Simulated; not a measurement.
Species: 1-ethenoxy-1-fluoroethene, C4H5FO (charge 0, singlet). 
Geometry from a B3LYP-D3(BJ)/def2-TZVP optimisation:
SMILES: FC(=C)OC=C
```xyz
11

C     -1.9250     0.3642    -0.4720
C     -1.3838    -0.7294     0.0369
O     -0.0392    -0.9646     0.2535
C      0.8419     0.0378     0.0659
C      1.8124     0.0425    -0.8272
F      0.6784     1.0354     0.9504
H     -1.3442     1.2285    -0.7607
H     -2.9957     0.4035    -0.6044
H     -1.9487    -1.5999     0.3367
H      2.5279     0.8489    -0.8492
H      1.8960    -0.7735    -1.5263
```


Quantity: enthalpy of formation at 298 K (from the atomisation energy, B3LYP-D3(BJ)/def2-TZVP harmonic zero-point and thermal terms from the program, and the atoms' enthalpies of formation in the G2/97 table; no spin-orbit terms, and no core term in the frozen-core levels), in kcal/mol. Valence correlation only, unless marked. UHF or UKS for open shells. No spin-orbit coupling. Non-relativistic. The coupled-cluster limit lacks core correlation, which all-electron functionals hold. CBS marks a two-point X^-3 extrapolation of the correlation energy; Hartree-Fock from the larger set. The bracket is a focal-point correction in the basis named.

| level | program | enthalpy of formation at 298 K (kcal/mol) |
|---|---|---|
| HF/6-31G* | unnamed code | 277.2 |
| BLYP-D3(BJ)/def2-TZVPD | unnamed code + dftd3 | -57.6 |
| PBE0/def2-TZVPD | unnamed code | -57.3 |
| PBE0/def2-QZVPP | unnamed code | -58.6 |

Estimate the value at RI-MP2/CBS(cc-pVTZ,cc-pVQZ)+[CCSD(T)-MP2]/cc-pVTZ as computed with an electronic-structure code.

-49.8 kcal/mol, so PBE0/def2-QZVPP differs from it by -8.8 kcal/mol.
